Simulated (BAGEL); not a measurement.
**AlHSCl (SMILES [SH][Al][Cl]): FCI/STO-3G (density fitting with qzvpp-jkfit)**

Aim: the vertical doublet–quartet gap of AlHSCl at FCI/STO-3G (density fitting with qzvpp-jkfit), from 2 runs. 

The calculation is run with BAGEL 1.2.2.

## 1. The molecule

The species is AlHSCl (4 atoms), meant as a doublet with charge 0. SMILES: `[SH][Al][Cl]`. Geometry: relaxed at PBE0-D4/def2-TZVP.

Bond lengths: S1–Al2 2.193 Å, Al2–Cl3 2.107 Å, S1–H4 1.345 Å. Angles: S1–Al2–Cl3 115.5°, Al2–S1–H4 92.8°.

## 2. A single-point energy at FCI/STO-3G (density fitting with qzvpp-jkfit)

Contents of calc.json:

```json
{ "bagel": [

{
  "title": "molecule",
  "basis": "sto-3g",
  "df_basis": "qzvpp-jkfit",
  "angstrom": true,
  "geometry": [
    { "atom": "S", "xyz": [       0.439800,       0.984900,      -0.744700 ] },
    { "atom": "Al", "xyz": [      -0.394100,      -0.525900,       0.609100 ] },
    { "atom": "Cl", "xyz": [       0.226200,      -2.507400,       0.251000 ] },
    { "atom": "H", "xyz": [      -0.216400,       1.988100,      -0.135600 ] }
  ]
},

{ "title": "hf", "charge": 1 },

{ "title": "fci", "nstate": 1, "ncore": 15, "nspin": 1 }

]}
```

Run with:

```sh
$ BAGEL_NUM_THREADS=1 BAGEL calc.json > calc.out
```

Log:

```text
* using 1 threads per process

  ===============================================================
  ===============================================================

  *** Geometry ***

  { "atom" : "S", "xyz" : [      0.831102,      1.861191,     -1.407279 ] },
  { "atom" : "Al", "xyz" : [     -0.744741,     -0.993807,      1.151032 ] },
  { "atom" : "Cl", "xyz" : [      0.427456,     -4.738299,      0.474321 ] },
  { "atom" : "H", "xyz" : [     -0.408937,      3.756965,     -0.256247 ] },

  Number of auxiliary basis functions:      402

  Since a DF basis is specified, we compute 2- and 3-index integrals:
    o Being stored without compression. Storage requirement is 0.003 GB

  Number of basis functions:       28
  Number of electrons      :       47

    * METHOD: MOLECULE                             0.10

  *** RHF ***

  === Nuclear Repulsion ===
   156.1548843395

      * DIIS with orbital gradients will be used.

  === RHF iteration (sto-3g) ===
      0      -1087.12744326          0.01669465           0.01
      1      -1087.22380442          0.00635437           0.01
      2      -1087.23625786          0.00076746           0.01
      3      -1087.23656059          0.00018730           0.01
      4      -1087.23658510          0.00003583           0.01
      5      -1087.23658605          0.00001014           0.01
      6      -1087.23658614          0.00000227           0.01
      7      -1087.23658614          0.00000051           0.01
      8      -1087.23658614          0.00000016           0.01
      9      -1087.23658614          0.00000004           0.01
     10      -1087.23658614          0.00000001           0.01
    * SCF iteration converged.

    * Permanent dipole moment:
           (    1.601538,    -1.876994,    -1.601974) a.u.

    * METHOD: HF                                   0.21

  ---------------------------
        FCI calculation
  ---------------------------

  Performs exactly the same way as Knowles & Handy 1984 CPL

  o alpha-beta strings
      length:          2002
  o size of the space
      determinant space:  920205
      spin-adapted space: 429429

  o single displacement lists (alpha)
      length:         32175
  o single displacement lists (beta)
      length:         61776

     guess   0:   closed 11111111.....        open ........1....

  === FCI iteration ===

      0  0     -1087.40844622     3.30e-04      1.64
      1  0     -1087.47589230     1.66e-04      1.60
      2  0     -1087.48920935     7.26e-05      1.59
      3  0     -1087.49131148     3.44e-05      1.60
      4  0     -1087.49179388     1.84e-05      1.62
      5  0     -1087.49193244     1.09e-05      1.63
      6  0     -1087.49197746     5.70e-06      1.65
      7  0     -1087.49198799     2.61e-06      1.62
      8  0     -1087.49198999     1.16e-06      1.63
      9  0     -1087.49199039     5.16e-07      1.63
     10  0     -1087.49199048     2.40e-07      1.63
     11  0     -1087.49199049     1.14e-07      1.62
     12  0     -1087.49199050     5.30e-08      1.62
     13  0     -1087.49199050     2.32e-08      1.61
     14  0     -1087.49199050     9.44e-09      1.59
     15  0     -1087.49199050     3.62e-09      1.59
     16  0     -1087.49199050     1.49e-09      1.59
     17  0     -1087.49199050     6.24e-10      1.59
     18  0     -1087.49199050     2.58e-10      1.63
     19  0     -1087.49199050     1.10e-10      1.63
    ** throwing out 1 trial vectors **
     20  0 *   -1087.49199050     4.69e-11      1.49

     * ci vector, state   0, <S^2> = 0.7500
       22222222a....     0.9562190467
       222a22222....    -0.0796080494
       222222b2a..a.     0.0682522375
       222222a22....     0.0610952890
       22a222222....    -0.0596205733

    * METHOD: FCI                                 34.32

  ===============================================================
```

Wall time 35 s (1 thread of Arm Neoverse V1, shared host); peak memory 1.6 GiB.

## 3. The quartet

Contents of job.json:

```json
{ "bagel": [

{
  "title": "molecule",
  "basis": "sto-3g",
  "df_basis": "qzvpp-jkfit",
  "angstrom": true,
  "geometry": [
    { "atom": "S", "xyz": [       0.439800,       0.984900,      -0.744700 ] },
    { "atom": "Al", "xyz": [      -0.394100,      -0.525900,       0.609100 ] },
    { "atom": "Cl", "xyz": [       0.226200,      -2.507400,       0.251000 ] },
    { "atom": "H", "xyz": [      -0.216400,       1.988100,      -0.135600 ] }
  ]
},

{
  "title": "hf",
  "charge": 1
},

{
  "title": "fci",
  "nstate": 1,
  "charge": 0,
  "ncore": 15,
  "nspin": 3
}

]}
```

Run with:

```sh
$ BAGEL_NUM_THREADS=1 BAGEL job.json > job.out
```

Log:

```text
* using 1 threads per process

  ===============================================================
  ===============================================================

  *** Geometry ***

  { "atom" : "S", "xyz" : [      0.831102,      1.861191,     -1.407279 ] },
  { "atom" : "Al", "xyz" : [     -0.744741,     -0.993807,      1.151032 ] },
  { "atom" : "Cl", "xyz" : [      0.427456,     -4.738299,      0.474321 ] },
  { "atom" : "H", "xyz" : [     -0.408937,      3.756965,     -0.256247 ] },

  Number of auxiliary basis functions:      402

  Since a DF basis is specified, we compute 2- and 3-index integrals:
    o Being stored without compression. Storage requirement is 0.003 GB

  Number of basis functions:       28
  Number of electrons      :       47

    * METHOD: MOLECULE                             0.10

  *** RHF ***

  === Nuclear Repulsion ===
   156.1548843395

      * DIIS with orbital gradients will be used.

  === RHF iteration (sto-3g) ===
      0      -1087.12744326          0.01669465           0.01
      1      -1087.22380442          0.00635437           0.01
      2      -1087.23625786          0.00076746           0.01
      3      -1087.23656059          0.00018730           0.01
      4      -1087.23658510          0.00003583           0.01
      5      -1087.23658605          0.00001014           0.01
      6      -1087.23658614          0.00000227           0.01
      7      -1087.23658614          0.00000051           0.01
      8      -1087.23658614          0.00000016           0.01
      9      -1087.23658614          0.00000004           0.01
     10      -1087.23658614          0.00000001           0.01
    * SCF iteration converged.

    * Permanent dipole moment:
           (    1.601538,    -1.876994,    -1.601974) a.u.

    * METHOD: HF                                   0.21

  ---------------------------
        FCI calculation
  ---------------------------

  Performs exactly the same way as Knowles & Handy 1984 CPL

  o alpha-beta strings
      length:          2002
  o size of the space
      determinant space:  490776
      spin-adapted space: 356928

  o single displacement lists (alpha)
      length:         11440
  o single displacement lists (beta)
      length:         84084

     guess   0:   closed 111111.1.....        open ......1.11...

  === FCI iteration ===

      0  0     -1087.07498023     5.42e-04      0.87
      1  0     -1087.18664771     2.91e-04      0.85
      2  0     -1087.21023943     1.39e-04      0.85
      3  0     -1087.21459246     5.98e-05      0.86
      4  0     -1087.21535130     2.79e-05      0.85
      5  0     -1087.21553097     1.63e-05      0.85
      6  0     -1087.21559224     1.00e-05      0.86
      7  0     -1087.21561391     5.83e-06      0.85
      8  0     -1087.21562090     3.45e-06      0.86
      9  0     -1087.21562331     2.00e-06      0.87
     10  0     -1087.21562405     1.14e-06      0.86
     11  0     -1087.21562429     6.15e-07      0.86
     12  0     -1087.21562437     3.80e-07      0.86
     13  0     -1087.21562442     4.28e-07      0.86
     14  0     -1087.21562518     5.68e-06      0.89
     15  0     -1087.25189229     2.38e-04      0.86
     16  0     -1087.26303790     1.28e-04      0.87
     17  0     -1087.26665670     7.49e-05      0.87
     18  0     -1087.26779122     4.37e-05      0.87
     19  0     -1087.26816765     2.45e-05      0.86
    ** throwing out 1 trial vectors **
     20  0     -1087.26828276     1.32e-05      0.87
    ** throwing out 1 trial vectors **
     21  0     -1087.26831447     6.82e-06      0.88
    ** throwing out 1 trial vectors **
     22  0     -1087.26832305     3.45e-06      0.87
    ** throwing out 1 trial vectors **
     23  0     -1087.26832523     1.72e-06      0.88
    ** throwing out 1 trial vectors **
     24  0     -1087.26832572     8.06e-07      0.88
    ** throwing out 1 trial vectors **
     25  0     -1087.26832582     3.70e-07      0.88
    ** throwing out 1 trial vectors **
     26  0     -1087.26832584     1.80e-07      0.88
    ** throwing out 1 trial vectors **
     27  0     -1087.26832585     1.04e-07      0.88
    ** throwing out 1 trial vectors **
     28  0     -1087.26832585     6.89e-08      0.88
    ** throwing out 1 trial vectors **
     29  0     -1087.26832585     4.31e-08      0.88
    ** throwing out 1 trial vectors **
     30  0     -1087.26832586     2.25e-08      0.88
    ** throwing out 1 trial vectors **
     31  0     -1087.26832586     1.06e-08      0.89
    ** throwing out 1 trial vectors **
     32  0     -1087.26832586     5.20e-09      0.89
    ** throwing out 1 trial vectors **
     33  0     -1087.26832586     3.15e-09      0.88
    ** throwing out 1 trial vectors **
     34  0     -1087.26832586     2.36e-09      0.88
    ** throwing out 1 trial vectors **
     35  0     -1087.26832586     1.69e-09      0.88
    ** throwing out 1 trial vectors **
     36  0     -1087.26832586     1.03e-09      0.88
    ** throwing out 1 trial vectors **
     37  0     -1087.26832586     5.79e-10      0.88
    ** throwing out 1 trial vectors **
     38  0     -1087.26832586     3.18e-10      0.89
    ** throwing out 1 trial vectors **
     39  0     -1087.26832586     1.67e-10      0.88
    ** throwing out 1 trial vectors **
     40  0 *   -1087.26832586     8.30e-11      0.80

     * ci vector, state   0, <S^2> = 3.7500
       2222222aaa...     0.8617812269
       222222aa2a...    -0.2597223286
       22a2222a2a...     0.1692355516
       222a222a2a...     0.1564950626
       222222aaaa.b.     0.1421319677
       2222222a.a.a.     0.1293333176
       222222baaa.a.    -0.1110672927
       2222a222aa...    -0.1050377204
       222222aaaa..b    -0.0655021654
       22a2222aaab..     0.0654992887
       2222222a.aa..    -0.0574090419

    * METHOD: FCI                                 35.94

  ===============================================================
```

Wall time 37 s (1 thread of Arm Neoverse V1, shared host); peak memory 0.89 GiB.

## 4. Summary of results

Level: FCI/STO-3G (density fitting with qzvpp-jkfit), 15 core orbitals frozen.

| quantity | value |
| --- | --- |
| doublet: total energy | -1087.49199 Eh |
| quartet: total energy | -1087.26833 Eh |
| vertical energy of the quartet above the doublet | 6.086 eV |

What this shows: At this shape the quartet lies 6.09 eV (587 kJ/mol) above the doublet. In a minimal basis such a difference can be off by several eV, whatever the method.
